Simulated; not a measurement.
A geometry optimisation was started from the structure below. SiCl4 (intended: SMILES Cl[Si](Cl)(Cl)Cl), every atom displaced at random, sigma 0.10 A.

```xyz
5

Cl    -1.0598    -1.3178    -1.1010
Si     0.0657     0.1126     0.1908
Cl    -1.0059     1.9508    -0.0425
Cl     0.0111    -0.6813     1.8633
Cl     1.9889    -0.0644    -0.9106
```
Charge 0, spin multiplicity 1.

**Question.** Where does a relaxation with B3LYP (VWN5)/def2-TZVP, restricted as run take it?

**Answer.** After 5 energy evaluations the energy has fallen by 28.8 kcal/mol and the intended bonds are there. The end point (Td): minimum.

Final geometry:
```xyz
5

Cl    -1.1259    -1.2943    -1.0968
Si     0.0000     0.0000     0.0000
Cl    -0.8414     1.8531    -0.0632
Cl     0.0843    -0.6415     1.9306
Cl     1.8829     0.0827    -0.7706
```

Bonds are judged by distance (1.2 times the sum of covalent radii, 1.32 for bridging hydrogen, 1.5 where pieces are held stiffly; atoms across a flat four-ring of two O, N, S or halogen bridges, and doubly bridged s-block atoms, are not joined).
